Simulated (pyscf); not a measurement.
A first-order saddle from PySCF, ωB97X-D3(BJ)/def2-SVP:

```xyz
6

F     -0.3334    -0.7893     0.7111
B      0.1140     0.4114    -0.2993
F      0.4289     1.4901     0.4206
H     -0.6425     0.4789    -1.2324
H      0.6462    -0.8918     0.1440
H      1.2017    -0.3263    -0.5817
```

Surface: singlet, charge 0. Lowest wavenumbers (cm⁻¹): 1209i, 375, 727, 785, 1069.

### Question
Name the species on either side of this saddle.

### Answer
F–BH–F + H₂ ⇌ HF + H₂B–F, a four-centre exchange read from left to right: B–F, H–H broken and F–H, B–H formed. At ωB97M-D3(BJ)/def2-TZVP it lies +49.6 kcal/mol from the left side and +13.7 kcal/mol from the right (each side as separated species at their lowest minima found). The same reactants have a lower saddle, for swapping the H on boron with one of H₂, which only gives F–BH–F + H₂ back (barrier +41.8 kcal/mol at ωB97M-D3(BJ)/def2-TZVP, against +49.6 kcal/mol here). This is the saddle that the search found; another between the same sides may lie lower.
